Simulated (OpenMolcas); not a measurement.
## Worked example: vertical energy of the triplet above the singlet of C3H4F2 (SMILES C/C(F)=C/F)

The species is C3H4F2 (9 atoms), meant as a singlet with charge 0. SMILES: `C/C(F)=C/F`. The shape is that of a PBE0-D4/def2-TZVP optimisation.

```xyz
9

C     0.7660   -0.5385    0.6788
C     0.1188    0.3020   -0.3500
F     0.9737    0.9621   -1.1421
C    -1.1849    0.4404   -0.5331
F    -1.6906    1.2215   -1.4882
H     1.4057   -1.2916    0.2107
H     1.3926    0.0729    1.3338
H     0.0167   -1.0458    1.2864
H    -1.9240   -0.0654    0.0727
```

Both states at this one shape; open shells run unrestricted unless said. 1 Eh = 27.2114 eV.

```
          level     program  singlet C3H4F2 (Eh)  triplet C3H4F2 (Eh)
      HF/STO-3G  OpenMolcas          -310.570959          -310.439103
       HF/3-21G  OpenMolcas          -313.054871          -312.916489
r2SCAN/def2-SVP  OpenMolcas          -315.973964          -315.815786
 BHLYP/def2-SVP  OpenMolcas          -315.982153          -315.821309
```

Problem. Work out the vertical gap, second state less first, at each level.

Solution. 
1. HF/STO-3G: -310.439103 − (-310.570959) = 0.131856 Eh = 3.59 eV.
2. HF/3-21G: -312.916489 − (-313.054871) = 0.138382 Eh = 3.77 eV.
3. r2SCAN/def2-SVP: -315.815786 − (-315.973964) = 0.158178 Eh = 4.30 eV.
4. BHLYP/def2-SVP: -315.821309 − (-315.982153) = 0.160844 Eh = 4.38 eV.

No measured value is set beside it here; the levels span 3.59 to 4.38 eV. Hartree–Fock favours the state with fewer electron pairs, since it lacks pair correlation. Minimal sets are far from the basis-set limit.

Time and hardware: 8 timed runs behind this (inputs of 9 atoms) needed 2 s to 2.2 min of wall time each (median 20 s), on one thread of Arm Neoverse V1 or Intel Xeon Platinum 8259CL (Skylake/Cascade Lake). Launch command of the longest: `pymolcas test.inp > test.log`. The hosts were shared, so the times are rough.
